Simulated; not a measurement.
A nudged elastic band was laid between two geometries of C2H3FN2S (9 atoms, charge 0, multiplicity 1).

The calculation used RKS BHLYP-D4/cc-pVDZ.

- movable images: 3
- climbing image: no
- spring: 5.0 eV/Å²
- optimiser: quadratic models (default)
- start path: through a guess of the saddle point
- force threshold: 0.05 eV/Å
- iteration limit: 60
- end points: relaxed

Initial state:

```xyz
9
Properties=species:S:1:pos:R:3
N 1.499 -1.849 0.050
C 0.688 -1.023 -0.442
N 0.093 0.005 0.310
C -0.700 0.798 -0.238
F -1.045 0.752 -1.525
S -1.530 2.127 0.545
H 1.630 -1.638 1.039
H 0.426 -1.097 -1.498
H -0.974 1.878 1.743
```

Final state:

```xyz
9
Properties=species:S:1:pos:R:3
N 1.498 -2.099 -0.669
C 2.100 -2.990 -1.110
N 0.044 0.099 0.475
C -0.715 0.834 -0.187
F -0.875 0.588 -1.472
S -1.697 2.235 0.239
H 0.972 -1.318 -0.281
H 0.108 0.357 1.451
H -1.346 2.249 1.537
```

Q: What changes between the two ends?

A: Bonds broken: C2–N3, C2–H8. Bonds formed: N3–H8. C2H3FN2S becomes CH2FNS + HCN (or HNC).

Q: Give the energies along the band, and the barrier.

A: The run ended unconverged. The highest image is number 1 of 0 to 4, 1.18 eV above the first end and 0.36 eV above the last; the last end lies 0.82 eV above the first. The band didn't meet its force threshold, so its energies are provisional: the largest band force was still 0.19 eV/Å, and over the last iterations the top moved between 1.18 and 1.20 eV. Neighbouring images lie up to 4.5 Å apart, so the band is torn or far too coarse. So few images can step over the top or miss a turn of the path. The orbitals stay closed-shell, which can raise the energy where a bond breaks towards radicals; this wasn't checked here.

| image | path coordinate (Å) | energy (eV) | C2–N3 (Å) | C2–H8 (Å) | N3–H8 (Å) |
| --- | --- | --- | --- | --- | --- |
| 0 | 0.00 | 0.00 | 1.41 | 1.09 | 2.14 |
| 1 | 4.53 | 1.18 | 4.44 | 3.77 | 1.02 |
| 2 | 9.05 | 0.93 | 4.21 | 4.19 | 1.02 |
| 3 | 13.58 | 0.99 | 3.98 | 4.47 | 1.02 |
| 4 | 18.11 | 0.82 | 4.04 | 4.66 | 1.01 |

The band took 60 iterations and about 13 core-minutes.

The run took 6.6 min on 2 threads of Arm Neoverse V2, with other jobs on the host, peak memory 0.24 GiB.
